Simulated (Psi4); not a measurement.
# CF3 (trifluoromethyl radical) at UB2PLYP/def2-SVPD (density fitting for correlation)

Aim: the vertical ionisation energy of CF3 (trifluoromethyl radical) at UB2PLYP/def2-SVPD (density fitting for correlation), from 2 runs. 

Program for the calculation: Psi4 1.11.

3 further runs of the same task are left out: 2 that didn't finish, 1 set aside as unsound or not needed.

### Step 1. The structure to begin with

CF3 has 4 atoms, charge 0, and is taken as a doublet. As SMILES, `F[C](F)F`. The shape is that of a PBE0-D4/def2-TZVP optimisation.

Bond lengths: F1–C2 1.313 Å, C2–F3 1.313 Å, C2–F4 1.313 Å. Angles: F1–C2–F3 111.4°, F1–C2–F4 111.4°, F3–C2–F4 111.4°.

### Step 2. The energy at UB2PLYP/def2-SVPD (density fitting for correlation)

Input file cf3.xyz:

```xyz
4
CF3
F     -1.227500     0.024900     0.265400
C     -0.039500    -0.059500    -0.286700
F      0.658900    -1.044900     0.227300
F      0.608100     1.079500    -0.205900
```

Input file calc.py:

```python
import psi4

psi4.set_memory('1600 MB')
psi4.set_num_threads(1)
psi4.core.set_output_file('psi4.out', False)

with open('cf3.xyz') as f:
    atoms = ''.join(f.readlines()[2:])
geom = psi4.geometry('0 2\n' + atoms + 'symmetry c1\nno_reorient\nno_com')

options = {'reference': 'uks', 'puream': True, 'e_convergence': 1e-09, 'd_convergence': 1e-08, 'scf_type': 'pk', 'dft_radial_points': 99, 'dft_spherical_points': 590, 'num_frozen_docc': 4, 'maxiter': 100}
psi4.set_options(options)

energy_value = psi4.energy('b2plyp/def2-SVPD')
print('E =', round(energy_value, 9))
```

The run is started by

```console
python calc.py
```

psi4.out:

```text
=> Loading Basis Set <=

    Name: DEF2-SVPD
    Role: ORBITAL
    Keyword: BASIS

         ---------------------------------------------------------
                                   SCF
                              UKS Reference
                        1 Threads,   1525 MiB Core
         ---------------------------------------------------------

  ==> Geometry <==

    Molecular point group: c1
    Full point group: C1

    Geometry (in Angstrom), charge = 0, multiplicity = 2:

       Center              X                  Y                   Z               Mass
    ------------   -----------------  -----------------  -----------------  -----------------
         F           -1.227500000000     0.024900000000     0.265400000000    18.998403162730
         C           -0.039500000000    -0.059500000000    -0.286700000000    12.000000000000
         F            0.658900000000    -1.044900000000     0.227300000000    18.998403162730
         F            0.608100000000     1.079500000000    -0.205900000000    18.998403162730

  Running in c1 symmetry.

  Rotational constants: A =      0.36427  B =      0.36418  C =      0.18864 [cm^-1]
  Rotational constants: A =  10920.68913  B =  10917.78497  C =   5655.21106 [MHz]
  Nuclear repulsion =  124.596026532847389

  Charge       = 0
  Multiplicity = 2
  Electrons    = 33
  Nalpha       = 17
  Nbeta        = 16

  ==> Algorithm <==

  SCF Algorithm Type is PK.
  DIIS enabled.
  MOM disabled.
  Fractional occupation disabled.
  Guess Type is SAD.
  Energy threshold   = 1.00e-09
  Density threshold  = 1.00e-08
  Integral threshold = 1.00e-12

  ==> Primary Basis <==

  Basis Set: DEF2-SVPD
    Blend: DEF2-SVPD
    Number of shells: 35
    Number of basis functions: 89
    Number of Cartesian functions: 97
    Spherical Harmonics?: true
    Max angular momentum: 2

  ==> DFT Potential <==

   => LibXC <=

    Version 7.1.2

   => Composite Functional: B2PLYP <=

    B2PLYP Double Hybrid Exchange-Correlation Functional

    Deriv               =              1
    GGA                 =           TRUE
    Meta                =          FALSE

    Exchange Hybrid     =           TRUE
    MP2 Hybrid          =           TRUE

   => Exchange Functionals <=

    0.4700     XC_GGA_X_B88

   => Exact (HF) Exchange <=

    0.5300               HF

   => Correlation Functionals <=

    0.7300     XC_GGA_C_LYP

   => MP2 Correlation <=

    0.2700       MP2

   => LibXC Density Thresholds  <==

    XC_GGA_C_LYP:  1.00E-14
    XC_GGA_X_B88:  1.00E-15

   => Molecular Quadrature <=

    Radial Scheme          =       TREUTLER
    Pruning Scheme         =           NONE
    Nuclear Scheme         =       TREUTLER

    Blocking Scheme        =         OCTREE
    BS radius alpha        =              1
    Pruning alpha          =              1
    Radial Points          =             99
    Spherical Points       =            590
    Total Points           =         228068
    Total Blocks           =           1715
    Max Points             =            256
    Max Functions          =             88
    Weights Tolerance      =       1.00E-15

  ==> Integral Setup <==

  Using in-core PK algorithm.
   Calculation information:
      Number of atoms:                   4
      Number of AO shells:              35
      Number of primitives:             59
      Number of atomic orbitals:        97
      Number of basis functions:        89

      Integral cutoff                 1.00e-12
      Number of threads:                 1

  Performing in-core PK
  Using 16044030 doubles for integral storage.
  We computed 196498 shell quartets total.
  Whereas there are 198765 unique shell quartets.

  ==> DiskJK: Disk-Based J/K Matrices <==

    J tasked:                  Yes
    K tasked:                  Yes
    wK tasked:                  No
    Memory [MiB]:              590
    Schwarz Cutoff:          1E-12

  Cached 100.0% of DFT collocation blocks in 0.541 [GiB].

  Minimum eigenvalue in the overlap matrix is 1.2923847230E-03.
  Reciprocal condition number of the overlap matrix is 1.8846374500E-04.
    Using symmetric orthogonalization.

  ==> Pre-Iterations <==

  SCF Guess: Superposition of Atomic Densities via on-the-fly atomic UHF (no occupation information).

   -------------------------
    Irrep   Nso     Nmo
   -------------------------
     A         89      89
   -------------------------
    Total      89      89
   -------------------------

  ==> Iterations <==

                        Total Energy        Delta E     RMS |[F,P]|

   @UKS iter SAD:  -336.58363058923004   -3.36584e+02   0.00000e+00
   @UKS iter   1:  -336.78634609570702   -2.02716e-01   5.08523e-03 DIIS/ADIIS
   @UKS iter   2:  -336.78662983214838   -2.83736e-04   5.27483e-03 DIIS/ADIIS
   @UKS iter   3:  -336.85564148921759   -6.90117e-02   2.70200e-04 DIIS/ADIIS
   @UKS iter   4:  -336.85604430655786   -4.02817e-04   7.28618e-05 DIIS
   @UKS iter   5:  -336.85607998933676   -3.56828e-05   2.19570e-05 DIIS
   @UKS iter   6:  -336.85608487744906   -4.88811e-06   7.84668e-06 DIIS
   @UKS iter   7:  -336.85608552238455   -6.44935e-07   2.32086e-06 DIIS
   @UKS iter   8:  -336.85608557382824   -5.14437e-08   6.68156e-07 DIIS
   @UKS iter   9:  -336.85608557671662   -2.88838e-09   3.58387e-07 DIIS
   @UKS iter  10:  -336.85608557712214   -4.05521e-10   1.11690e-07 DIIS
   @UKS iter  11:  -336.85608557718314   -6.09930e-11   1.34551e-08 DIIS
   @UKS iter  12:  -336.85608557718467   -1.53477e-12   3.23866e-09 DIIS
  Energy and wave function converged.

  ==> Post-Iterations <==

   Electrons on quadrature grid:
      Nalpha   =   16.9999999842 ; deviation = -1.576e-08
      Nbeta    =   15.9999999832 ; deviation = -1.681e-08
      Ntotal   =   32.9999999674 ; deviation = -3.256e-08

   @Spin Contamination Metric:   2.683748623E-03
   @S^2 Expected:                7.500000000E-01
   @S^2 Observed:                7.526837486E-01
   @S   Expected:                5.000000000E-01
   @S   Observed:                5.000000000E-01

    Orbital Energies [Eh]
    ---------------------

    Alpha Occupied:

       1A    -25.442991     2A    -25.442958     3A    -25.442894
       4A    -10.913260     5A     -1.516844     6A     -1.424220
       7A     -1.424158     8A     -0.838537     9A     -0.733817
      10A     -0.733789    11A     -0.711246    12A     -0.612100
      13A     -0.612078    14A     -0.575501    15A     -0.575471
      16A     -0.549766    17A     -0.367494

    Alpha Virtual:

      18A      0.058592    19A      0.110515    20A      0.110520
      21A      0.125062    22A      0.177145    23A      0.177153
      24A      0.196098    25A      0.196101    26A      0.202948
      27A      0.253140    28A      0.253197    29A      0.275791
      30A      0.278746    31A      0.332685    32A      0.385993
      33A      0.386020    34A      0.433701    35A      0.444165
      36A      0.444204    37A      0.507863    38A      0.507875
      39A      0.622669    40A      0.658122    41A      0.664084
      42A      0.671165    43A      0.671172    44A      0.733074
      45A      0.733103    46A      0.782831    47A      0.782867
      48A      0.789636    49A      0.806447    50A      0.806467
      51A      0.839370    52A      0.848820    53A      0.848862
      54A      0.895275    55A      1.071815    56A      1.071849
      57A      1.126235    58A      1.559155    59A      1.559160
      60A      1.637498    61A      1.737796    62A      1.737892
      63A      1.830371    64A      1.830456    65A      1.968151
      66A      1.968169    67A      2.155698    68A      2.182599
      69A      2.182615    70A      2.251833    71A      2.251849
      72A      2.291153    73A      2.304174    74A      2.304288
      75A      3.362893    76A      3.421793    77A      3.421822
      78A      3.429058    79A      3.437594    80A      3.437615
      81A      3.437729    82A      3.479272    83A      3.479323
      84A      3.571558    85A      3.831674    86A      3.831816
      87A      3.981528    88A      4.111346    89A      4.111482

    Beta Occupied:

       1A    -25.438718     2A    -25.438685     3A    -25.438616
       4A    -10.890560     5A     -1.504045     6A     -1.413568
       7A     -1.413506     8A     -0.816384     9A     -0.723360
      10A     -0.723334    11A     -0.657445    12A     -0.596723
      13A     -0.596705    14A     -0.563351    15A     -0.563318
      16A     -0.546376

    Beta Virtual:

      17A     -0.037796    18A      0.075153    19A      0.112184
      20A      0.112188    21A      0.132784    22A      0.178003
      23A      0.178009    24A      0.197799    25A      0.197806
      26A      0.208746    27A      0.274211    28A      0.274259
      29A      0.278434    30A      0.286383    31A      0.337917
      32A      0.399149    33A      0.399185    34A      0.441809
      35A      0.446120    36A      0.446166    37A      0.510292
      38A      0.510305    39A      0.656229    40A      0.660840
      41A      0.673961    42A      0.673968    43A      0.675223
      44A      0.736767    45A      0.736793    46A      0.783765
      47A      0.783801    48A      0.789098    49A      0.808814
      50A      0.808834    51A      0.851567    52A      0.851609
      53A      0.870391    54A      0.895311    55A      1.078605
      56A      1.078639    57A      1.130683    58A      1.574590
      59A      1.574598    60A      1.669635    61A      1.741889
      62A      1.741986    63A      1.831381    64A      1.840088
      65A      1.980700    66A      1.980716    67A      2.198521
      68A      2.198543    69A      2.199850    70A      2.272989
      71A      2.273006    72A      2.298271    73A      2.314365
      74A      2.314503    75A      3.364643    76A      3.429086
      77A      3.429118    78A      3.435434    79A      3.442536
      80A      3.442555    81A      3.444368    82A      3.489742
      83A      3.489795    84A      3.580609    85A      3.839869
      86A      3.840012    87A      3.991058    88A      4.119790
      89A      4.119927

    Final Occupation by Irrep:
              A
    DOCC [    16 ]
    SOCC [     1 ]
    NA   [    17 ]
    NB   [    16 ]

  @UKS Final Energy:  -336.85608557718467

   => Energetics <=

    Nuclear Repulsion Energy =            124.5960265328473895
    One-Electron Energy =                -715.0294427765720684
    Two-Electron Energy =                 271.1527599729105305
    DFT Exchange-Correlation Energy =     -17.5754293063705447
    Empirical Dispersion Energy =           0.0000000000000000
    VV10 Nonlocal Energy =                  0.0000000000000000
    Total Energy =                       -336.8560855771846718

  UHF NO Occupations:
  HONO-2 :   15  A 1.9997964
  HONO-1 :   16  A 1.9992472
  HONO-0 :   17  A 1.0000000
  LUNO+0 :   18  A 0.0007528
  LUNO+1 :   19  A 0.0002036
  LUNO+2 :   20  A 0.0002036
  LUNO+3 :   21  A 0.0000791

Computation Completed

Properties will be evaluated at   0.000000,   0.000000,   0.000000 [a0]

Properties computed using the SCF density matrix

 Multipole Moments:

 ------------------------------------------------------------------------------------
     Multipole            Electronic (a.u.)      Nuclear  (a.u.)        Total (a.u.)
 ------------------------------------------------------------------------------------

 L = 1.  Multiply by 2.5417464519 to convert [e a0] to [Debye]
 Dipole X            :         -0.2487200            0.2239325           -0.0247874
 Dipole Y            :         -0.3750166            0.3373161           -0.0377005
 Dipole Z            :         -1.8075031            1.6270542           -0.1804489
 Magnitude           :                                                    0.1860041

 ------------------------------------------------------------------------------------

	total time  =         37 seconds =       0.62 minutes

   => Loading Basis Set <=

    Name: (DEF2-SVPD AUX)
    Role: RIFIT
    Keyword: DF_BASIS_MP2

	 --------------------------------------------------------
	                          DF-MP2
	      2nd-Order Density-Fitted Moller-Plesset Theory
	              UMP2 Wavefunction,   1 Threads

	 --------------------------------------------------------

	 --------------------------------------------------------
	                 NBF =    89, NAUX =   256
	 --------------------------------------------------------
	   CLASS    FOCC     OCC    AOCC    AVIR     VIR    FVIR
	   ALPHA       4      17      13      72      72       0
	    BETA       4      16      12      73      73       0
	 --------------------------------------------------------

	-----------------------------------------------------------
	 ==================> DF-MP2 Energies <====================
	-----------------------------------------------------------
	 Reference Energy          =    -336.8560855771846718 [Eh]
	 Singles Energy            =      -0.0000000000000000 [Eh]
	 Same-Spin Energy          =      -0.2355592800918187 [Eh]
	 Opposite-Spin Energy      =      -0.5939491538779249 [Eh]
	 Correlation Energy        =      -0.8295084339697436 [Eh]
	 Total Energy              =    -337.6855940111544214 [Eh]
	-----------------------------------------------------------
	 ================> DF-SCS-MP2 Energies <==================
	-----------------------------------------------------------
	 SCS Same-Spin Scale       =       0.3333333333333333 [-]
	 SCS Opposite-Spin Scale   =       1.2000000000000000 [-]
	 SCS Same-Spin Energy      =      -0.0785197600306062 [Eh]
	 SCS Opposite-Spin Energy  =      -0.7127389846535098 [Eh]
	 SCS Correlation Energy    =      -0.7912587446841161 [Eh]
	 SCS Total Energy          =    -337.6473443218687862 [Eh]
	-----------------------------------------------------------

    B2PLYP Energy Summary
    ---------------------
    DFT Reference Energy                  =  -336.8560855771846718
    Scaled MP2 Correlation                =    -0.2239672771718308
    @Final double-hybrid DFT total energy =  -337.0800528543564951

	total time  =          1 seconds =       0.02 minutes
```

The script printed:

```text
E = -337.080052854
```

Wall time 41 s (1 thread of AMD EPYC (Zen 3), shared host); peak memory 0.88 GiB.

(Part 1 of 2 ends here.)
